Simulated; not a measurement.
Consider the substitution at a C–C bond: `C#CCCF` + CH₃SH → `C#CSC` + `CCF`.

Gas-phase electronic energies from the program, PBE0-D4/def2-TZVP geometries. CCSD(T)/CBS is the MP2 limit (def2-TZVPP, def2-QZVPP) plus CCSD(T) − MP2 in def2-TZVPP, frozen cores. This one scheme is used for every species. Functionals use def2-TZVPP. B3LYP here is the variant with VWN-RPA as its local correlation; programs differ in this. HSE06 is defined as in plane-wave codes. Each species was taken in one conformer, which may not be the lowest.

```csv
level,ΔE (kJ/mol),difference from CCSD(T)/CBS
PBE-D4,-8.8,-10.4
revPBE-D4,-9.5,-11.1
BLYP-D4,-8.9,-10.5
r2SCAN-D4,-7.5,-9.1
B97M-V,-5.9,-7.5
PBE0-D4,-3.2,-4.8
B3LYP-D4,-4.3,-5.9
r2SCANh-D4,-5.5,-7.1
r2SCAN0-D4,-2.8,-4.4
HSE06-D4,-3.5,-5.1
BHLYP-D4,1.2,-0.4
CAM-B3LYP-D4,1.0,-0.6
ωB97X-V,2.3,0.7
ωB97M-V,1.9,0.3
B2PLYP,-3.0,-4.6
PBE,-8.5,-10.1
revPBE,-9.5,-11.1
BLYP,-8.2,-9.8
r2SCAN,-7.5,-9.1
PBE0,-3.0,-4.6
B3LYP,-3.6,-5.2
r2SCANh,-5.6,-7.2
r2SCAN0,-2.8,-4.4
BHLYP,2.2,0.6
CAM-B3LYP,1.3,-0.3
LC-ωPBE,2.6,1.0
HF/def2-SVP,18.9,17.3
MP2/def2-SVP,6.8,5.2
CCSD/def2-SVP,12.5,10.9
HF/def2-TZVPP,10.4,8.8
MP2/def2-TZVPP,-2.2,-3.8
SCS-MP2/def2-TZVPP,0.2,-1.4
CCSD/def2-TZVPP,6.1,4.5
CCSD(T)/def2-TZVPP,2.8,1.2
HF/def2-QZVPP,10.6,9.0
MP2/def2-QZVPP,-2.8,-4.4
SCS-MP2/def2-QZVPP,-0.2,-1.8
HF/CBS(def2),10.6,9.0
MP2/CBS(def2),-3.4,-5.0
CCSD/CBS(def2),4.9,3.3
CCSD(T)/CBS,1.6,0
```

Largest T1 diagnostic among the species: 0.012.

At CCSD(T), def2-SVP lies +8.2 kJ/mol from the extrapolated value and def2-TZVPP +1.2 kJ/mol. In def2-TZVPP, CCSD(T) changes the Hartree–Fock value by −7.6 kJ/mol (the triples alone add −3.4 kJ/mol) and MP2 changes it by −12.6 kJ/mol.

CCSD(T)/CBS has its own doubt, a few kJ/mol and more with outer-core shells, so smaller differences from it don't rank the levels.

Wall-clock times of runs on species here (6 to 10 atoms): CCSD(T)/def2-SVP single point (4 runs), 0.2 to 3.9 s each; CAM-B3LYP-D4/def2-TZVPP single point (4 runs), 0.45 to 2.9 s each; wB97X-V/def2-TZVPP single point (4 runs), 0.9 to 7 s each; PBE0-D4/def2-TZVP vibrational analysis (4 runs), 7.5 s to 1.8 min each. They ran on 2 to 4 threads of Arm Neoverse V1 or Intel Xeon 6975P-C (where recorded). Some hosts were shared with other jobs. The program was a development build.
